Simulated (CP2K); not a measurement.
**SiH3 (silyl radical): GFN2-xTB**

Aim: the energy change on altering one bond length of SiH3 (silyl radical) at GFN2-xTB, from 2 runs. 

Program for the calculation: CP2K 2026.2.

1 further run of the same task is left out (it didn't finish).

## Step 1: The system as given

SiH3: 4 atoms, total charge 0, spin state doublet. SMILES: `[SiH3]`. Geometry: relaxed at PBE0-D4/def2-TZVP.

Bond lengths: Si1–H2 1.486 Å, Si1–H3 1.486 Å, Si1–H4 1.486 Å. Angles: H2–Si1–H3 111.2°, H2–Si1–H4 111.2°, H3–Si1–H4 111.2°.

## Step 2: The energy at GFN2-xTB

Input file run.inp:

```
&force_eval
  method Quickstep
  &dft
    multiplicity 2
    lsd T
    &qs
      method XTB
      eps_default 1.0E-10
      &xtb
        gfn_type TBLITE
        &tblite
          method GFN2
        &end tblite
        check_atomic_charges F
      &end xtb
    &end qs
    &poisson
      periodic NONE
      poisson_solver ANALYTIC
    &end poisson
    &scf
      scf_guess ATOMIC
      eps_scf 1.0E-07
      max_scf 150
      added_mos 8
      &diagonalization
        algorithm STANDARD
      &end diagonalization
      &mixing
        method DIRECT_P_MIXING
        alpha 0.4
      &end mixing
      &smear ON
        method FERMI_DIRAC
        electronic_temperature [K] 300
        fixed_magnetic_moment 1.0
      &end smear
    &end scf
    &print
      &moments
        periodic F
        reference COM
        max_moment 1
      &end moments
      &mo ON
        energies T
        occupation_numbers T
        ndigits 6
        &each
          qs_scf 0
        &end each
        add_last NUMERIC
      &end mo
      &hirshfeld OFF
      &end hirshfeld
    &end print
  &end dft
  ! atoms, cell and kinds
  &subsys
    ! vacuum box
    &cell
      abc 11.2 12.2 12.1
      periodic NONE
    &end cell
    &coord
      Si     0.293780    -0.026900    -0.164030
      H      0.559150     0.665300     1.123900
      H     -0.224040    -1.401650     0.060130
      H     -0.628890     0.763250    -1.019990
    &end coord
    &topology
      &center_coordinates
      &end center_coordinates
    &end topology
  &end subsys
&end force_eval

&global
  project_name run
  run_type ENERGY
  print_level MEDIUM
&end global
```

Run with:

```console
$ OMP_NUM_THREADS=1 cp2k.psmp -i run.inp -o run.out
```

Log (excerpt; [...] marks lines left out):

```text
CP2K| version string:                                       CP2K version 2026.2
[...]
 GLOBAL| Method name                                                        CP2K
[...]
 GLOBAL| Run type                                                         ENERGY
[...]
                             - Atoms:                                          4
[...]
                             - Spherical basis functions:                     12
[...]
 Number of electrons:                                                          4
[...]
  *** SCF run converged in    10 steps ***
[...]
  Fermi energy:                                                -0.25792538958221
[...]
 TB_DIPOLE| Moment [Debye]          0.58011396      -0.05312161      -0.32391630
 TB_DIPOLE| Derivative [a.u.]       0.00000000       0.00000000       0.00000000
[...]
 ENERGY| Total FORCE_EVAL ( QS ) energy [hartree]             -3.195456234753622
[...]
```

Wall time 0.2 s (1 thread of Arm Neoverse V2, shared host).

## Step 3: The distorted shape, same level

Input file mol.inp:

```
&global
    project_name mol
    run_type ENERGY
    print_level MEDIUM
&end global

&force_eval
    method QS
    &dft
        charge 0
        multiplicity 2
        spin_polarized T
        &qs
            method XTB
            eps_default 1.0E-10
            &xtb
                gfn_type TBLITE
                &tblite
                    method GFN2
                &end tblite
                check_atomic_charges F
            &end xtb
        &end qs
        &poisson
            periodic NONE
            poisson_solver ANALYTIC
        &end poisson
        &scf
            scf_guess ATOMIC
            eps_scf 1.0E-07
            max_scf 150
            added_mos 8
            &diagonalization
                algorithm STANDARD
            &end diagonalization
            &mixing
                method DIRECT_P_MIXING
                alpha 0.4
            &end mixing
            &smear ON
                method FERMI_DIRAC
                electronic_temperature [K] 300
                fixed_magnetic_moment 1.0
            &end smear
        &end scf
        &print
            &moments
                periodic F
                reference COM
                max_moment 1
            &end moments
            &mo ON
                energies T
                occupation_numbers T
                ndigits 6
                &each
                    qs_scf 0
                &end each
                add_last NUMERIC
            &end mo
            &hirshfeld OFF
            &end hirshfeld
        &end print
    &end dft
    &subsys
        &cell
            abc [angstrom] 11.2 12.6 12.1
            periodic NONE
        &end cell
        &coord
            Si     0.449142     0.385566    -0.231285
            H      0.714512     1.077766     1.056645
            H     -0.224040    -1.401650     0.060130
            H     -0.473528     1.175716    -1.087245
        &end coord
        &topology
            &center_coordinates
            &end center_coordinates
        &end topology
    &end subsys
&end force_eval
```

Run with:

```console
$ OMP_NUM_THREADS=1 cp2k.psmp -i mol.inp -o mol.out
```

Log (excerpt; [...] marks lines left out):

```text
CP2K| version string:                                       CP2K version 2026.2
[...]
 GLOBAL| Method name                                                        CP2K
[...]
 GLOBAL| Run type                                                         ENERGY
[...]
                             - Atoms:                                          4
[...]
                             - Spherical basis functions:                     12
[...]
 Number of electrons:                                                          4
[...]
  *** SCF run converged in    15 steps ***
[...]
  Fermi energy:                                                -0.28431196415354
[...]
 TB_DIPOLE| Moment [Debye]          0.89018670       1.13423780      -0.44150646
 TB_DIPOLE| Derivative [a.u.]       0.00000000       0.00000000       0.00000000
[...]
 ENERGY| Total FORCE_EVAL ( QS ) energy [hartree]             -3.162867471150144
[...]
```

It took 0.22 s on 1 thread of Arm Neoverse V2, shared host.

## Step 4: Outcome

Level: GFN2-xTB.

```
                                                          quantity         value
                                         first shape: total energy   -3.19546 Eh
            first shape: dipole moment (from atomic charges alone)        0.67 D
                   first shape: HOMO energy (highest over α and β)      -7.99 eV
                    first shape: LUMO energy (lowest over α and β)      -7.23 eV
                                    first shape: dispersion energy  -3.15 kJ/mol
                                     distorted shape: total energy   -3.16287 Eh
        distorted shape: dipole moment (from atomic charges alone)        1.51 D
               distorted shape: HOMO energy (highest over α and β)      -8.20 eV
                distorted shape: LUMO energy (lowest over α and β)      -7.50 eV
                                distorted shape: dispersion energy  -4.36 kJ/mol
energy change with the Si1–H3 bond stretched from 1.486 to 1.932 Å      0.887 eV
```

In words: With the Si1–H3 bond stretched from 1.486 to 1.932 Å the energy rises by 0.89 eV (20.4 kcal/mol). The first shape isn't relaxed at this level, so the change isn't measured from a minimum. The dipole (first shape) comes from point charges on the atoms alone, without atomic dipoles, so it is partial. The dipole (distorted shape) comes from point charges on the atoms alone, without atomic dipoles, so it is partial.
